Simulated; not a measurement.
Input file:

```yaml
crystal:
  periodic: [false, false, false]
  atoms:
    - {symbol: N, position_ang: [-1.988662, 0.019973, -0.019236]}
    - {symbol: H, position_ang: [-2.285942, 0.987807, -0.019236]}
    - {symbol: H, position_ang: [-2.285941, -0.382326, 0.861023]}
    - {symbol: H, position_ang: [-1.046662, 0.019973, -0.019236]}
    - {symbol: Si, position_ang: [1.138338, 0.019973, -0.019236]}
    - {symbol: H, position_ang: [1.534772, -1.459540, -0.019236]}
basis:
  gaussian: {orbitals: def2-mTZVP}
magnetization: {spin_polarized: false, initial_magnetization: 1}
correlation: {method: ccsd_t, electrons: outside_noble_gas, diis_vectors: 1}
scf: {lower_state_search: off}
output: {forces: true}
```

```sh
$ dft run in.yaml --threads 1 --pin off --events-out ev --progress --plain --max-ram 2393MiB
```

Output:

```
these checks for a lower state are left out or cut short: starts, cluster_reference, orbital_swaps, neighbouring_geometries, increment
482 factors; integrals over basis functions are off by at most 1.1e-3 eV
mean field evaluation 1: about -9401.4813 eV, gradient 3.4e1 eV
mean field evaluation 2: about -9401.4824 eV, gradient 3.4e1 eV
mean field evaluation 4: about -9404.4929 eV, gradient 2.3e0 eV
mean field evaluation 8: about -9404.5219 eV, gradient 1.0e-1 eV
mean field evaluation 16: about -9404.5707 eV, gradient 6.9e-1 eV
mean field -9404.66929931 eV, -345.6152220358 hartree, gradient 1.7e-6 eV, S^2 0.750000; 0 other end points of the search recorded, 0 dependent functions left out
6 core orbitals not correlated: weight in the atoms' cores, before any rotation towards them, 1.000 or more for the frozen orbitals, at most 0.000 for the correlated occupied ones
reference -9404.66929931 eV, -345.6152220358 hartree; 7, 6 occupied and 40, 41 virtual orbitals, 482 factors
second order -6.48944169 eV of doubles, -0.05448699 eV of singles
cycle   1  -7.12119573 eV  change   -5.8e-1 eV  update   7.0e-2
cycle   2  -7.42420575 eV  change   -3.0e-1 eV  update   2.7e-2
cycle   3  -7.45027917 eV  change   -2.6e-2 eV  update   8.9e-3
cycle   4  -7.45513813 eV  change   -4.9e-3 eV  update   3.5e-3
cycle   5  -7.45458353 eV  change    5.5e-4 eV  update   2.0e-3
...
cycle 290  -7.45730238 eV  change    1.7e-9 eV  update   1.3e-6
cycle 291  -7.45730236 eV  change    2.6e-8 eV  update   1.3e-6
cycle 292  -7.45730237 eV  change   -1.6e-8 eV  update   1.2e-6
cycle 293  -7.45730233 eV  change    3.8e-8 eV  update   1.2e-6
cycle 294  -7.45730234 eV  change   -1.8e-9 eV  update   1.2e-6
cycle 295  -7.45730236 eV  change   -2.3e-8 eV  update   1.2e-6
cycle 296  -7.45730239 eV  change   -3.4e-8 eV  update   1.1e-6
cycle 297  -7.45730237 eV  change    2.4e-8 eV  update   1.1e-6
cycle 298  -7.45730238 eV  change   -7.7e-9 eV  update   1.1e-6
cycle 299  -7.45730238 eV  change   -5.2e-9 eV  update   1.1e-6
Error: not converged in 300 cycles: update norm 1.064e-6, energy change -6.782e-9 eV
```

The run gave no result to rely on (not converged).

Ran on 1 thread of Arm Neoverse V1, shared host: 19 s wall, 0.18 GiB peak host memory.
